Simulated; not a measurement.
System: dichloro(methoxy)borane, CH$_{3}$BCl$_{2}$O, charge 0, multiplicity 1. 
Structure (B3LYP-D3(BJ)/def2-TZVP minimum search):
```
O
B 1 1.3331
C 1 1.4311 2 124.30
H 3 1.0869 1 106.74 2 -180.00
H 3 1.0897 4 109.93 1 -119.80
H 3 1.0897 4 109.93 5 -120.41
Cl 2 1.7603 1 118.47 3 180.00
Cl 2 1.7721 1 122.36 3 0.00
```


Quantity: enthalpy of formation at 298 K (from the atomisation energy, B3LYP-D3(BJ)/def2-TZVP harmonic zero-point and thermal terms from the program, and the atoms' enthalpies of formation in the G2/97 table, which holds older values for B and Si; no spin-orbit terms, and no core term in the frozen-core levels), in kcal/mol. Correlated levels leave the core frozen unless marked. Open shells are spin-unrestricted. Spin-orbit coupling is left out. No relativistic terms. The coupled-cluster limit lacks core correlation, which all-electron functionals hold. CBS marks a two-point X^-3 extrapolation of the correlation energy; Hartree-Fock from the larger set. The bracket is a focal-point correction in the basis named.

```
level                                                                             program  enthalpy of formation at 298 K (kcal/mol)  minus last row
-------------------------------------------------------------------------  --------------  -----------------------------------------  --------------
revPBE-D3(BJ)/def2-TZVPD                                                  unnamed + dftd3                                     -135.3             3.2
B97M-V/def2-TZVPD                                                                 unnamed                                     -145.3            -6.8
HSE06-D3(BJ)/def2-TZVPD                                                   unnamed + dftd3                                     -144.8            -6.3
B2GP-PLYP-D4/def2-TZVPD                                                   unnamed + dftd4                                     -131.5             7.0
MP2/aug-cc-pV(T+d)Z                                                               unnamed                                     -146.6            -8.1
CCSD(T)/cc-pVTZ                                                                   unnamed                                     -117.8            20.7
RI-MP2/CBS(aug-cc-pV(T+d)Z,aug-cc-pV(Q+d)Z)+[CCSD(T)-MP2]/aug-cc-pV(T+d)Z         unnamed                                     -138.5             0.0
```
